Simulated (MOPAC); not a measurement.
**C3H6NS− (SMILES NC/C=C/[S-]) at PM6-DH+ (photon energies (0, 0.65) eV)**

What is the energy difference between two shapes of C3H6NS− at PM6-DH+ (photon energies (0, 0.65) eV)? 

Program for the calculation: MOPAC 23.2.5.

## (1) The system as given

C3H6NS− has 11 atoms, charge -1, and is taken as a singlet. As SMILES, `NC/C=C/[S-]`. The shape is that of a GFN2-xTB optimisation. This is one conformer, not always the lowest.

Bond lengths: N1–C2 1.483 Å, C2–C3 1.494 Å, C3–C4 1.344 Å, C4–S5 1.701 Å, N1–H6 1.019 Å, N1–H7 1.018 Å, C2–H8 1.095 Å, C2–H9 1.099 Å, C3–H10 1.084 Å, C4–H11 1.094 Å. Some angles: N1–C2–C3 114.2°, C2–C3–C4 123.7°, C3–C4–S5 126.7°, N1–C2–H8 106.4°, N1–C2–H9 105.9°, C3–C2–H8 110.5°, C3–C2–H9 111.3°, C2–N1–H6 107.5°, C2–N1–H7 107.3°, C2–C3–H10 116.5°.

## (2) The polarisability at PM6-DH+ (photon energies (0, 0.65) eV)

Input file calc.mop:

```
PM6-DH+ CHARGE=-1 1SCF POLAR(E=(0.0,0.65)) XYZ AUX(PRECISION=6) T=10M THREADS=1
polarizability of C3H6NS
NC/C=C/[S-]
N     -0.656790 1     1.068780 1     1.325280 1
C      0.086980 1    -0.159770 1     0.955350 1
C      0.614540 1    -0.158990 1    -0.442820 1
C      0.018900 1    -0.796880 1    -1.464910 1
S      0.505530 1    -0.781200 1    -3.094670 1
H     -0.049220 1     1.864180 1     1.134450 1
H     -1.435580 1     1.157950 1     0.675340 1
H     -0.604660 1    -0.996110 1     1.103670 1
H      0.900100 1    -0.250940 1     1.688540 1
H      1.484810 1     0.458520 1    -0.631150 1
H     -0.864610 1    -1.405520 1    -1.249080 1
```

The run is started by

```console
$ mopac calc.mop
```

calc.out:

```text
MOPAC v23.2.5
PM6-DH+ CALCULATION RESULTS
[...]
           Empirical Formula: C3 H6 N S  =    11 atoms
      MOLECULAR POINT GROUP   :   C1
[...]
     SCF FIELD WAS ACHIEVED
[...]
          FINAL HEAT OF FORMATION =        -21.24677 KCAL/MOL =     -88.89647 KJ/MOL
          COSMO AREA              =        130.63 SQUARE ANGSTROMS
          COSMO VOLUME            =        117.14 CUBIC ANGSTROMS
          IONIZATION POTENTIAL    =          3.202808 EV
          HOMO LUMO ENERGIES (EV) =         -3.203  5.515
          NO. OF FILLED LEVELS    =         15
          MOLECULAR WEIGHT        =         88.1471         POINT GROUP:  C1
[...]
              NET ATOMIC CHARGES AND DIPOLE CONTRIBUTIONS
  ATOM NO.   TYPE          CHARGE      No. of ELECS.   s-Pop       p-Pop       d-Pop
    1          N          -0.539104        5.5391     1.63141     3.90769
    2          C          -0.093169        4.0932     1.07419     3.01898
    3          C          -0.474958        4.4750     1.10349     3.37146
    4          C           0.107602        3.8924     1.11147     2.78093
    5          S          -0.871300        6.8713     1.96836     4.83517     0.06777
    6          H           0.193758        0.8062     0.80624
    7          H           0.198339        0.8017     0.80166
    8          H           0.115212        0.8848     0.88479
    9          H           0.112958        0.8870     0.88704
   10          H           0.157594        0.8424     0.84241
   11          H           0.093067        0.9069     0.90693
 DIPOLE           X         Y         Z       TOTAL
 POINT-CHG.    -1.546     1.160     6.666     6.941
 HYBRID         0.299     0.420    -1.053     1.173
 SUM           -1.247     1.580     5.613     5.963
[...]
          CARTESIAN COORDINATES
    NO.       ATOM         X         Y         Z
     1         N       -2.7416    0.6289   -0.0362
     2         C       -1.8844   -0.5808   -0.0708
     3         C       -0.4874   -0.3557    0.4097
     4         C        0.5639   -0.1816   -0.4093
     5         S        2.1656    0.1585    0.0512
     6         H       -2.7067    1.0025    0.9111
     7         H       -2.2964    1.3318   -0.6234
     8         H       -1.8813   -0.9277   -1.1098
     9         H       -2.4008   -1.3325    0.5419
    10         H       -0.3541   -0.2574    1.4806
    11         H        0.3998   -0.2760   -1.4872
[...]
 * JOB ENDED NORMALLY *
[...]
```

Run time: 0.12 s. Hardware: 1 thread of Intel Xeon Platinum 8275CL at 3.00GHz (Skylake/Cascade Lake), shared host.

## (3) The distorted shape

Input file run.mop:

```
polar(e=(0.0,0.65)) 1scf xyz charge=-1 pm6-dh+ aux(precision=6) t=10m threads=1
C3H6NS charge -1
NC/C=C/[S-]
N     -0.644332 1     1.101397 1     1.332291 1
C      0.111919 1    -0.172046 1     0.961000 1
C      0.623398 1    -0.158748 1    -0.449750 1
C      0.011879 1    -0.826413 1    -1.499449 1
S      0.488144 1    -0.779081 1    -3.103415 1
H     -0.014455 1     1.868855 1     1.129897 1
H     -1.437553 1     1.159108 1     0.645636 1
H     -0.625597 1    -0.997336 1     1.119141 1
H      0.870707 1    -0.258001 1     1.673977 1
H      1.449489 1     0.469828 1    -0.645719 1
H     -0.907127 1    -1.411606 1    -1.240115 1
```

The run is started by

```console
$ mopac run.mop
```

run.out:

```text
MOPAC v23.2.5
PM6-DH+ CALCULATION RESULTS
[...]
           Empirical Formula: C3 H6 N S  =    11 atoms
      MOLECULAR POINT GROUP   :   C1
[...]
     SCF FIELD WAS ACHIEVED
[...]
          FINAL HEAT OF FORMATION =        -17.47092 KCAL/MOL =     -73.09834 KJ/MOL
          COSMO AREA              =        130.85 SQUARE ANGSTROMS
          COSMO VOLUME            =        117.86 CUBIC ANGSTROMS
          IONIZATION POTENTIAL    =          3.198745 EV
          HOMO LUMO ENERGIES (EV) =         -3.199  5.370
          NO. OF FILLED LEVELS    =         15
          MOLECULAR WEIGHT        =         88.1471         POINT GROUP:  C1
[...]
              NET ATOMIC CHARGES AND DIPOLE CONTRIBUTIONS
  ATOM NO.   TYPE          CHARGE      No. of ELECS.   s-Pop       p-Pop       d-Pop
    1          N          -0.557911        5.5579     1.65278     3.90514
    2          C          -0.084275        4.0843     1.07840     3.00587
    3          C          -0.489351        4.4894     1.10584     3.38351
    4          C           0.111809        3.8882     1.12138     2.76682
    5          S          -0.844337        6.8443     1.96597     4.80574     0.07263
    6          H           0.195279        0.8047     0.80472
    7          H           0.204175        0.7958     0.79582
    8          H           0.112671        0.8873     0.88733
    9          H           0.107594        0.8924     0.89241
   10          H           0.152832        0.8472     0.84717
   11          H           0.091514        0.9085     0.90849
 DIPOLE           X         Y         Z       TOTAL
 POINT-CHG.    -1.590     0.916     6.119     6.388
 HYBRID         0.346     0.442    -1.023     1.167
 SUM           -1.244     1.358     5.096     5.419
[...]
          CARTESIAN COORDINATES
    NO.       ATOM         X         Y         Z
     1         N       -2.7613    0.6452   -0.0548
     2         C       -1.8887   -0.6078   -0.0476
     3         C       -0.4901   -0.3442    0.4282
     4         C        0.6008   -0.2099   -0.4165
     5         S        2.1635    0.1665    0.0505
     6         H       -2.7102    1.0260    0.8828
     7         H       -2.2682    1.3189   -0.6927
     8         H       -1.8979   -0.9670   -1.1063
     9         H       -2.4032   -1.2968    0.5457
    10         H       -0.3690   -0.1718    1.4634
    11         H        0.3915   -0.3251   -1.5106
[...]
 * JOB ENDED NORMALLY *
[...]
```

Run time: 0.12 s. Hardware: 1 thread of Intel Xeon Platinum 8275CL at 3.00GHz (Skylake/Cascade Lake), shared host.

## (4) Results

At PM6-DH+ (photon energies (0, 0.65) eV):

```
                                   quantity           value
                   first shape: HOMO energy        -3.20 eV
                   first shape: LUMO energy         5.51 eV
                 first shape: HOMO–LUMO gap         8.72 eV
             first shape: heat of formation  -21.2 kcal/mol
    first shape: mean static polarisability      58.3 bohr³
               distorted shape: HOMO energy        -3.20 eV
               distorted shape: LUMO energy         5.37 eV
             distorted shape: HOMO–LUMO gap         8.57 eV
         distorted shape: heat of formation  -17.5 kcal/mol
distorted shape: mean static polarisability      59.4 bohr³
     energy change with the atoms displaced        0.164 eV
```

In words: With the atoms displaced the energy rises by 0.16 eV (3.8 kcal/mol). The first shape isn't relaxed at this level, so the change isn't measured from a minimum.
